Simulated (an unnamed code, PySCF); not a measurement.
Breaking the N1–H2 bond and 2 like it together in NH3 (SMILES N) (multiplicity 1 held, fragments rigid). Energies count from the point at 1.014 Å.
Geometry at that point (charge 0, multiplicity 1):
```tsv
atom	x (Å)	y (Å)	z (Å)
N	0.0004	-0.0009	0.1116
H	-0.5856	-0.7374	-0.2646
H	-0.3489	0.8782	-0.2523
H	0.9319	-0.1345	-0.2646
```

Restricted levels (R-, RO-) in cc, def2 and unpolarised 6-31G sets keep to the state of the molecule at rest. Unrestricted levels (U-) break spin symmetry where that is lower. Active spaces are followed from a long bond inwards. Levels need not reach the same state.

Frozen-core correlation. Rows in 6-31G* carry no dispersion term and start afresh at each structure (6-31G* with six Cartesian d functions). MP2/6-31G* freezes PySCF's default core.

Programs: the unnamed code with Gaussian orbitals; PySCF for 6-31G* rows.

```tsv
level	energy at R = 3.243 Å (kcal/mol)
U-HF/6-31G*	190.52
R-HF/cc-pVTZ	607.13
U-B3LYP/6-31G*	288.56
R-B3LYP/cc-pVTZ	452.69
R-wB97X-V/cc-pVTZ	525.66
R-MP2/6-31G*	228.79
R-CCSD/cc-pVTZ	195.39
CASSCF(6,6)/cc-pVTZ	?
FIC-MRCISD+Q on CASSCF(6,6)/cc-pVTZ	286.82
```

With three bonds stretched this far, restricted CCSD breaks down, as does restricted MP2: its 195.39 kcal/mol, far below the multireference 286.82, is a failure of the method and not the true energy of breaking the bonds.

Fill in the missing entries.


- CASSCF(6,6)/cc-pVTZ, energy at R = 3.243 Å (kcal/mol): 246.84

Doubts at one or more of the structures used: a spin-contaminated determinant (U-HF/6-31G*, U-B3LYP/6-31G*); a restricted determinant that unrestricted orbitals would lower (R-HF/cc-pVTZ, R-B3LYP/cc-pVTZ, R-wB97X-V/cc-pVTZ, R-MP2/6-31G*, R-CCSD/cc-pVTZ); other coupled-cluster roots lie near (R-CCSD/cc-pVTZ); T1 above 0.05 (R-CCSD/cc-pVTZ).
